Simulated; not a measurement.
in.yaml

```yaml
crystal:
  periodic: [false, false, false]
  atoms:
    - {symbol: N, position_ang: [0.000000, 0.000000, 0.000000]}
    - {symbol: Be, position_ang: [0.000000, 0.000000, 1.605500]}
basis:
  gaussian: {orbitals: cc-pVDZ}
total_charge: 1
magnetization: {spin_polarized: true, initial_magnetization: 0}
hamiltonian: {xc: {name: B3LYP}}
```

```sh
$ dft run in.yaml --threads 1 --pin off --events-out ev --progress --plain --max-ram 2393MiB
```

Question: Roughly how long does this take on 1 thread of Arm Neoverse V2, shared host, and how much host memory?

Answer: 1.3 s wall and 0.07 GiB.

```
266 factors; integrals over basis functions are off by at most 6.1e-4 eV
mean field evaluation 1: about -1866.2918 eV, gradient 4.1e1 eV
mean field evaluation 2: about -1788.7052 eV, gradient 8.6e1 eV
mean field evaluation 4: about -1875.8967 eV, gradient 1.5e0 eV
mean field evaluation 8: about -1875.9162 eV, gradient 3.0e-1 eV
mean field evaluation 16: about -1876.1503 eV, gradient 1.5e0 eV
mean field evaluation 32: about -1875.7556 eV, gradient 4.1e0 eV
mean field -1877.29023742 eV, -68.9891437522 hartree, gradient 3.5e-5 eV, S^2 1.002531; 6 other end points of the search recorded, 0 dependent functions left out
reference -1877.29041779 eV, -68.9891503807 hartree; 5, 5 occupied and 23, 23 virtual orbitals, 266 factors
Total energy: -1877.29041779 eV, -68.9891503807 hartree
```
